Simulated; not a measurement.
Ideal-gas functions of H6N2Si (`N[SiH2]N`) at 800 K and 1 bar, from a frequency run at PBE0-D4/def2-TZVP.

Molar mass 62.15 g/mol, point group C2 (symmetry number 2), electronic degeneracy 1, moments of inertia 24.98, 73.4, 89.823 u Å². Harmonic wavenumbers (cm⁻¹, unscaled): 206, 252, 334, 348, 422, 599, 682, 814, 821, 889, 900, 981, 987, 1574, 1577, 2172, 2187, 3612, 3614, 3712, 3713.

Use S(trans) = R[1.5 ln M + 2.5 ln T − 1.1517]; rotational temperatures θ = 24.2544 K / I; S(rot) = R[ln(√π/σ · √(T³/θAθBθC)) + 1.5]; for each mode x = 1.438777 ν̃/T, S = R[x/(eˣ − 1) − ln(1 − e⁻ˣ)] and H = RT x/(eˣ − 1); 1 cm⁻¹ = 0.0119627 kJ/mol; R = 8.31446 J/(mol·K).

By hand: the entropy, in J/(mol·K).

Translation 180.9. Rotation: θ = 0.971, 0.3304, 0.27 K, giving 105.0. Vibration, mode by mode: 16.62, 14.97, 12.68, 12.35, 10.80, 8.09, 7.12, 5.85, 5.79, 5.25, 5.16, 4.59, 4.56, 1.98, 1.97, 0.84, 0.82, 0.09, 0.09, 0.08, 0.08, in all 119.8. Electronic 0.0. Sum 405.7 J/(mol·K).

By hand: H − E and G − E in kJ/mol, counted from the electronic energy.

Zero-point energy ½ × 30396 × 0.0119627 = 181.8; thermal vibration 51.6; translation, rotation and pV give 4 RT = 26.6. H − E = 260.0 kJ/mol, and G − E = 260.0 − 800 × 405.7/1000 = -64.6 kJ/mol.

Vibration gives 30 % of the entropy. The sum counts one conformer and one mirror image; others add a mixing term.

Wall-clock times of runs on this molecule (9 atoms): PBE0-D4/def2-TZVP relaxation, 17 s; PBE0-D4/def2-TZVP vibrational analysis, 53 s. They ran on 2 threads of AMD EPYC 7R13. The hosts were shared, so the times are rough. The program was a development build.
